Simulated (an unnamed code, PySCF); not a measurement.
Complex: C2H4 (SMILES C=C) (first 6 atoms) with C2H4 (SMILES C=C); geometry from B3LYP-D3(BJ)/def2-TZVP, rigid monomers moved along the line of their centres of mass till H5···H12 is 2.90 Å.
(charge 0, multiplicity 1):
```
atom    x (Å)    y (Å)    z (Å)
----  -------  -------  -------
C      0.7226   0.1054   0.5433
C     -0.5615  -0.2180   0.4987
H      1.3121   0.2184  -0.3585
H      1.2377   0.2709   1.4817
H     -1.1537  -0.3316   1.3985
H     -1.0740  -0.3826  -0.4415
C     -0.2581   0.7096   4.6416
C      0.0646  -0.5743   4.6937
H     -0.3580   1.2359   3.7001
H     -0.4359   1.2881   5.5402
H      0.1638  -1.0979   5.6369
H      0.2429  -1.1554   3.7970
```

Interaction energies are E(AB) − E(A) − E(B) at the monomers' geometry in the complex; basis-set methods are counterpoise corrected.

Cores are frozen in the correlated methods.

Run with the unnamed code; PySCF for the dispersion terms. Each number belongs to the level named beside it.

PBE/def2-TZVPPD gives -0.51 kcal/mol for the interaction energy.

### Question
Predict the shift from PBE, with its sign, for: PBE-D3(BJ)/def2-TZVPPD, r2SCAN/def2-TZVPPD, PBE0/def2-TZVPPD, wB97M-V/def2-TZVPPD, MP2/aug-cc-pVDZ, CCSD(T)/aug-cc-pVDZ.

### Answer
PBE-D3(BJ)/def2-TZVPPD -0.88; r2SCAN/def2-TZVPPD -0.12; PBE0/def2-TZVPPD 0.05; wB97M-V/def2-TZVPPD -0.46; MP2/aug-cc-pVDZ -0.51; CCSD(T)/aug-cc-pVDZ -0.47 kcal/mol. 1 of 6 lie above PBE; the widest gap is to PBE-D3(BJ)/def2-TZVPPD.
